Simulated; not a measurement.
Zinc-blende MgTe (metastable phase) was calculated with r²SCAN (plane waves, PAW).

The same calculation (at the measured cell, 33.076 Å³/atom) with different numerical settings:

```tsv
run	k mesh	TO(Γ) frequency (cm⁻¹)	rough time
1	4×4×4	245.7	50 core-s
2	6×6×6	245.8	100 core-s
3	8×8×8	245.8	4 core-min
4	12×12×12	245.8	7 core-min
5	16×16×16	245.8	20 core-min
6	20×20×20	245.8	40 core-min
```

In the column zone-centre TO phonon frequency the first row differs from the last by -0.1 and the next to last by 0.0.

The last row is no converged limit: other settings stay fixed.
